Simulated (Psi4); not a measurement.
# C3H2O (SMILES C#CC=O) at MP2/pcseg-2 (density fitting, density fitting for correlation, sweep point 3)

Aim: the energy change on altering one bond length of C3H2O at MP2/pcseg-2 (density fitting, density fitting for correlation, sweep point 3), from 2 runs. 

The results are computed with Psi4 1.11.

## 1. The system as given

C3H2O has 6 atoms, charge 0, and is taken as a singlet. SMILES: `C#CC=O`. Geometry: relaxed at PBE0-D4/def2-TZVP.

Bond lengths: C1–C2 1.202 Å, C2–C3 1.444 Å, C3–O4 1.202 Å, C1–H5 1.066 Å, C3–H6 1.106 Å. Angles: C1–C2–C3 177.4°, C2–C3–O4 123.9°, C2–C1–H5 178.9°, C2–C3–H6 114.4°, O4–C3–H6 121.7°.

## 2. A single-point energy at MP2/pcseg-2 (density fitting, density fitting for correlation, sweep point 3)

The input, c3h2o.inp:

```
memory 1.6 GB

molecule {
  C     -0.362100     1.068300    -1.031800
  C     -0.096200     0.205600    -0.238600
  C      0.272800    -0.794900     0.734400
  O     -0.319100    -1.829900     0.889400
  H     -0.613300     1.822400    -1.741500
  H      1.160000    -0.535700     1.342000
  symmetry c1
}

set basis pcseg-2
set reference rhf
set puream true
set scf_type df
set num_frozen_docc 4

energy("mp2")
print_variables()
```

Started as:

```bash
psi4 c3h2o.inp c3h2o.out -n 1
```

c3h2o.out:

```text
[...]
  Running in c1 symmetry.
[...]
  Nuclear repulsion =   89.271270824397206
[...]
  Multiplicity = 1
[...]
  Nalpha       = 14
  Nbeta        = 14
[...]
    Number of basis functions: 148
[...]
   @DF-RHF iter   1:  -189.51322179912128   -1.09931e+00   3.06912e-03 DIIS/ADIIS
[...]
   @DF-RHF iter  13:  -189.60647779631037   -8.60041e-11   6.91625e-09 DIIS
[...]
    Orbital Energies [Eh]
    ---------------------
    Doubly Occupied:
       1A    -20.572992     2A    -11.364038     3A    -11.269626
       4A    -11.256608     5A     -1.419585     6A     -1.073913
       7A     -0.919606     8A     -0.760389     9A     -0.717975
      10A     -0.670235    11A     -0.567704    12A     -0.465857
      13A     -0.434182    14A     -0.428260
[...]
  @DF-RHF Final Energy:  -189.60647779631037
   => Energetics <=
    Nuclear Repulsion Energy =             89.2712708243972060
    One-Electron Energy =                -433.9135603310359102
    Two-Electron Energy =                 155.0358117103283178
    Total Energy =                       -189.6064777963103722
[...]
 Multipole Moments:
 ------------------------------------------------------------------------------------
     Multipole            Electronic (a.u.)      Nuclear  (a.u.)        Total (a.u.)
 ------------------------------------------------------------------------------------
 L = 1.  Multiply by 2.5417464519 to convert [e a0] to [Debye]
 Dipole X            :         -0.2654862            0.7469126            0.4814264
 Dipole Y            :         -0.8097181            1.9709284            1.1612103
 Dipole Z            :          0.2939101           -0.6274852           -0.3335751
 Magnitude           :                                                    1.3005587
[...]
```

Wall time 2.8 s (1 thread of Intel Xeon Platinum 8488C (Sapphire Rapids), shared host); peak memory 0.26 GiB.

## 3. The distorted shape

The input, calc.inp:

```
memory 1600 MB

molecule geom {
  0 1
  C     -0.161147     0.465040    -0.464059
  C      0.104753    -0.397660     0.329141
  C      0.473753    -1.398160     1.302141
  O     -0.118147    -2.433160     1.457141
  H     -0.613300     1.822400    -1.741500
  H      1.360953    -1.138960     1.909741
  units angstrom
  symmetry c1
}

set puream true
set scf_type df
set num_frozen_docc 4

energy('mp2/pcseg-2')
```

Started as:

```bash
psi4 calc.inp calc.out -n 1
```

calc.out:

```text
[...]
  Running in c1 symmetry.
[...]
  Nuclear repulsion =   87.237531051647792
[...]
  Multiplicity = 1
[...]
  Nalpha       = 14
  Nbeta        = 14
[...]
    Number of basis functions: 148
[...]
   @DF-RHF iter   1:  -189.30491628507775   -1.13535e+00   3.30942e-03 DIIS/ADIIS
[...]
   @DF-RHF iter  14:  -189.43259263317739   -5.54223e-12   2.01545e-09 DIIS
[...]
    Orbital Energies [Eh]
    ---------------------
    Doubly Occupied:
       1A    -20.566785     2A    -11.358699     3A    -11.305696
       4A    -11.248092     5A     -1.413756     6A     -1.062979
       7A     -0.905300     8A     -0.730586     9A     -0.666034
      10A     -0.562143    11A     -0.528366    12A     -0.457645
      13A     -0.426898    14A     -0.421078
[...]
  @DF-RHF Final Energy:  -189.43259263317739
   => Energetics <=
    Nuclear Repulsion Energy =             87.2375310516477924
    One-Electron Energy =                -430.0321352596417910
    Two-Electron Energy =                 153.3620115748165915
    Total Energy =                       -189.4325926331773928
[...]
 Multipole Moments:
 ------------------------------------------------------------------------------------
     Multipole            Electronic (a.u.)      Nuclear  (a.u.)        Total (a.u.)
 ------------------------------------------------------------------------------------
 L = 1.  Multiply by 2.5417464519 to convert [e a0] to [Debye]
 Dipole X            :         -0.1982816            0.5655738            0.3672922
 Dipole Y            :         -1.0057770            2.5153065            1.5095296
 Dipole Z            :          0.4800869           -1.1398112           -0.6597243
 Magnitude           :                                                    1.6878446
[...]
```

Run time: 2.8 s. Hardware: 1 thread of Intel Xeon Platinum 8488C (Sapphire Rapids), shared host; peak memory 0.26 GiB.

## 4. Summary of results

Level: MP2/pcseg-2 (density fitting, density fitting for correlation, sweep point 3), 4 core orbitals frozen.

| quantity | value |
| --- | --- |
| first shape: total energy | -190.27725 Eh |
| first shape: HOMO energy (Hartree–Fock orbitals) | -11.65 eV |
| first shape: LUMO energy (Hartree–Fock orbitals) | 1.76 eV |
| first shape: HOMO–LUMO gap (Hartree–Fock orbitals) | 13.41 eV |
| first shape: correlation energy (4 core orbitals frozen) | -670.8 mEh |
| distorted shape: total energy | -190.12279 Eh |
| distorted shape: HOMO energy (Hartree–Fock orbitals) | -11.46 eV |
| distorted shape: LUMO energy (Hartree–Fock orbitals) | -0.68 eV |
| distorted shape: HOMO–LUMO gap (Hartree–Fock orbitals) | 10.78 eV |
| distorted shape: correlation energy (4 core orbitals frozen) | -690.2 mEh |
| energy change with the C1–H5 bond stretched from 1.066 to 1.918 Å | 4.203 eV |

In words: With the C1–H5 bond stretched from 1.066 to 1.918 Å the energy rises by 4.20 eV (97 kcal/mol). The first shape isn't relaxed at this level, so the change isn't measured from a minimum. A restricted reference can't describe the breaking bond well at this length.
